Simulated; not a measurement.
C3H5ClO can be A, `C/C(O)=C/Cl`, or B, `ClCC1CO1`.

Computed with an electronic-structure code on PBE0-D4/def2-TZVP structures; ΔE is electronic, products minus reactants. CBS: MP2 limit from def2 TZ/QZ plus the TZ coupled-cluster correction, frozen cores. DFT in def2-TZVPP. Each species was taken in one conformer, which may not be the lowest.

Task: Which is lower in electronic energy at CCSD(T)/CBS, and by how much? (Best estimate.)

Result: Computed: A, by 20.9 kcal/mol.

Task: Give E(B) − E(A) in kcal/mol with PBE-D4, CCSD/def2-TZVPP, PBE0-D4, ωB97M-V, CCSD(T)/def2-SVP, LDA (SPW92), B2PLYP. (An estimate is asked.)

Result: The calculation gave: PBE-D4 21.0, CCSD/def2-TZVPP 19.7, PBE0-D4 20.1, ωB97M-V 20.4, CCSD(T)/def2-SVP 20.5, LDA (SPW92) 23.0, B2PLYP 21.6. None reverses the order clearly.

Task: Does the order hold for the free energy at 298.15 K (harmonic terms from PBE0-D4)? (Best estimate.)

Result: the program gave: Yes: G(B) − G(A) = +21.6 kcal/mol, for one conformer each.

Largest T1 diagnostic: 0.012.

Leaving LDA and LC-ωPBE aside and taking each functional with its dispersion term where it has one, the values, not all of them listed here, spread over 5.7 kcal/mol, from ωB97X-V to BLYP-D4. LDA lies +2.1 kcal/mol from PBE without D4. From BLYP to BHLYP (50 % exact exchange), in def2-TZVPP and without D4, E(B) − E(A) moves by −1.5 kcal/mol.

Wall times of runs on species here (10 atoms): BLYP-D4/def2-TZVPP single point (2 runs), 1.1 to 1.9 s each; PBE0-D4/def2-TZVPP single point (2 runs), 1.9 to 2.5 s each; wB97M-V/def2-TZVPP single point (2 runs), 6 to 9.5 s each; PBE0-D4/def2-TZVP vibrational analysis (2 runs), 89 s to 2 min each. They ran on 4 threads of Arm Neoverse V1 or Intel Xeon 6975P-C. The hosts were shared, and the program was a development build.
